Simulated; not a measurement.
A calculation on Ge (I4₁/amd, No. 141, 2 atoms in the cell; start mp-1061054; high-pressure phase) returned lattice constant a 5.201 Å, lattice parameter c 2.854 Å, equilibrium volume per atom 19.30 Å³/atom, cohesive energy 3.50 eV/atom.

### Question
Which level of theory produced these numbers?
A) PBEsol
B) PBE-D3(BJ)
C) PBE
D) LDA

### Answer
C, PBE

The others give: LDA 5.086 Å, 2.771 Å, 17.92 Å³/atom, 4.41 eV/atom; PBEsol 5.126 Å, 2.794 Å, 18.35 Å³/atom, 3.99 eV/atom; PBE-D3(BJ) 5.133 Å, 2.810 Å, 18.51 Å³/atom, 3.85 eV/atom. The LDA and PBEsol lattice parameters come from a coarser k-mesh (16×16×16) than the PBE and PBE-D3(BJ) ones (22×22×22), so differences of about 0.01 Å between levels aren't resolved.

Unless a cell is named, each level is at its own relaxed cell (LDA 17.92, PBE 19.30, PBE-D3(BJ) 18.51, PBEsol 18.35 Å³/atom).

Caveats: the relaxation could not lower the start's symmetry, so the cell can be a saddle point above a distorted one (LDA, PBEsol, PBE-D3(BJ), PBE). The program's density-functional and Hartree–Fock values are scalar-relativistic unless marked +SOC, with PAW data made under PBE.

A start named mp-… is a Materials Project structure, which need not be a measured phase.
